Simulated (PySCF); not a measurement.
Donors bound to Al(F)3. All species are isolated molecules in the gas phase. One relaxed conformer stands for each flexible species; it need not be the lowest. Strings in code marks are SMILES.

The T1 excitation (TDA) from two functionals at the same geometries (B3LYP-D3(BJ)/def2-SVP), both in PySCF: PBE-D3(BJ)/def2-TZVP and B3LYP-D3(BJ)/def2-TZVP. B3LYP has the VWN-RPA correlation part, as in Gaussian. Excitations are Tamm–Dancoff values on a coarser integration grid. The basis has no diffuse functions, so Rydberg states are missing or too high.

```json
[
 {"species": "free Lewis acid (`[F][Al]([F])[F]`)", "PBE-D3(BJ)/def2-TZVP (eV)": "6.99"},
 {"species": "adduct with NH3 ([Al(F)3(NH3)])", "PBE-D3(BJ)/def2-TZVP (eV)": "6.87"},
 {"species": "adduct with N(CH3)3 ([Al(F)3(N(CH3)3)])", "PBE-D3(BJ)/def2-TZVP (eV)": "7.27"},
 {"species": "free base N(CH3)3", "PBE-D3(BJ)/def2-TZVP (eV)": "5.00"},
 {"species": "adduct with O(CH3)2 ([Al(F)3(O(CH3)2)])", "PBE-D3(BJ)/def2-TZVP (eV)": "7.08"},
 {"species": "free base O(CH3)2 (`COC`)", "PBE-D3(BJ)/def2-TZVP (eV)": "6.23"},
 {"species": "adduct with pyridine", "PBE-D3(BJ)/def2-TZVP (eV)": "4.19"},
 {"species": "free base pyridine (`c1ccncc1`)", "PBE-D3(BJ)/def2-TZVP (eV)": "3.72"},
 {"species": "adduct with CH3CN ([Al(F)3(CH3CN)])", "PBE-D3(BJ)/def2-TZVP (eV)": "5.44"},
 {"species": "free base CH3OH (`CO`)", "PBE-D3(BJ)/def2-TZVP (eV)": "6.15"}
]
```

What does B3LYP-D3(BJ)/def2-TZVP give for each?


- free Lewis acid (`[F][Al]([F])[F]`): 7.80
- adduct with NH3 ([Al(F)3(NH3)]): 8.14
- adduct with N(CH3)3 ([Al(F)3(N(CH3)3)]): 8.01
- free base N(CH3)3: 5.55
- adduct with O(CH3)2 ([Al(F)3(O(CH3)2)]): 7.79
- free base O(CH3)2 (`COC`): 6.88
- adduct with pyridine: 4.23
- free base pyridine (`c1ccncc1`): 4.11
- adduct with CH3CN ([Al(F)3(CH3CN)]): 6.37
- free base CH3OH (`CO`): 6.53
Over these rows, drawn at random from the members with no instability flagged (it was tested for open shells, ions and some series alone), PBE minus B3LYP-D3(BJ): mean -0.65 eV, from -1.27 eV to -0.05 eV.
